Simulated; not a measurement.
LuBrO:
```
LuBrO
1.0
    3.75757     0.00000     0.00000
    0.00000     3.75757     0.00000
    0.00000     0.00000     8.29155
Lu Br O
2 2 2
Direct
  0.00000   0.50000   0.36529
  0.50000   0.00000   0.63471
  0.50000   0.00000   0.16734
  0.00000   0.50000   0.83266
  0.00000   0.00000   0.50000
  0.50000   0.50000   0.50000
```

Relaxed with PBE+D3(BJ). Special points in fractions of this cell's reciprocal vectors: Γ (0.000, 0.000, 0.000); X (0.000, 0.500, 0.000); M (0.500, 0.500, 0.000); Z (0.000, 0.000, 0.500); R (0.000, 0.500, 0.500); A (0.500, 0.500, 0.500).

Question: List the band energies nearest the valence-band maximum at these points for the unnamed program at the PBE+D3(BJ) level (PAW).

Answer: In eV from the valence-band maximum; about four levels below and three above (degenerate sets whole), none deeper than 8.9 eV; points with the same levels are listed once.

| k | below | above |
|---|---|---|
| Γ | -0.89 -0.89 -0.08 -0.08 0.00 | 4.19 4.27 5.41 |
| X | -0.97 -0.97 -0.43 -0.43 | 5.59 5.59 5.94 5.94 |
| M | -0.92 -0.92 -0.60 -0.60 | 4.85 4.85 6.31 6.31 |
| Z | -0.52 -0.52 -0.26 -0.26 | 4.40 4.73 5.57 |
| R | -0.68 -0.68 -0.42 -0.42 | 5.50 5.50 6.18 6.18 |
| A | -0.84 -0.84 -0.60 -0.60 | 4.86 4.86 6.28 6.28 |

Space group P4/nmm. A phase with this formula and space group has been measured at room temperature (as given in COD 2214421: Acta Crystallographica Section E 63, i156 (2007)). Symmetry was held in the PBE+D3(BJ) relaxation; of distortions, only those at the zone centre were tested. Scalar-relativistic: spin–orbit coupling is off unless named, which matters more the heavier the elements.

Potentials: the later of the program's two PAW sets.
